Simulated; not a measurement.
Input:

Input:
```yaml
crystal:
  periodic: [false, false, false]
  atoms:
    - {symbol: C, position_ang: [-0.00541272, 0.00514807, 0.86088345]}
    - {symbol: C, position_ang: [-0.00020344, -0.64634739, -0.49579893]}
    - {symbol: C, position_ang: [0.00648613, 0.64037189, -0.50345144]}
    - {symbol: H, position_ang: [0.90225350, 0.00400638, 1.46236727]}
    - {symbol: H, position_ang: [-0.92057007, 0.01341463, 1.45085018]}
    - {symbol: H, position_ang: [-0.00162276, -1.57792247, -1.03216063]}
    - {symbol: H, position_ang: [0.01471952, 1.56546606, -1.05085530]}
basis:
  gaussian:
    orbitals: def2-TZVPD
hamiltonian:
  xc: {name: SVWN5}
magnetization: {spin_polarized: true, initial_magnetization: 2}
```

Q: Which total energy does the run end on?

A: -115.40330 Eh (SVWN5/def2-TZVPD). The basis has 147 functions.

This state (charge 0, triplet) is run at the relaxed geometry of the species with charge 0 and multiplicity 1, and is a spin state other than that species' own.
